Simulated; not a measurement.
Job for the program: U-CCSD(T)/cc-pV(D+d)Z on HCl, a point of a bond scan (R = 1.026 Å). Files ending in .json are basis or fitting sets from the Basis Set Exchange.

Input:
```yaml
crystal:
  periodic: [false, false, false]
  atoms:
    - {symbol: Cl, position_ang: [-0.00000000, -0.00000000, -0.07122300]}
    - {symbol: H, position_ang: [0.00000000, 0.00000000, 0.95438823]}
basis:
  gaussian:
    orbitals: cc-pV_D+d_Z.json
correlation: {method: ccsd_t, electrons: outside_noble_gas}
scf: {omitted_lower_state_checks: [cluster_reference]}
magnetization: {spin_polarized: true, initial_magnetization: 0}
```

Predict the final total energy.

-460.1928 hartree (reference determinant -460.0264, T1 diagnostic 0.005).
